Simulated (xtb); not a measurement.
xtb input:

```bash
xtb mol.xyz --gfn 2 --sp --chrg 0 --uhf 0
```
mol.xyz:
```
7

C      0.05421122     0.70484056     0.00025981
N      0.04393301    -0.75753911     0.00046505
H     -0.93688026     1.17928349    -0.00704903
H     -0.44952413    -1.11274988     0.81056760
H     -0.43767370    -1.11306154    -0.81660260
H      0.58924350     1.06029739     0.88241211
H      0.60203622     1.05996094    -0.87414231
```

**Question.** Predict the final energy.

**Answer.** -7.58697 Eh (GFN2-xTB).
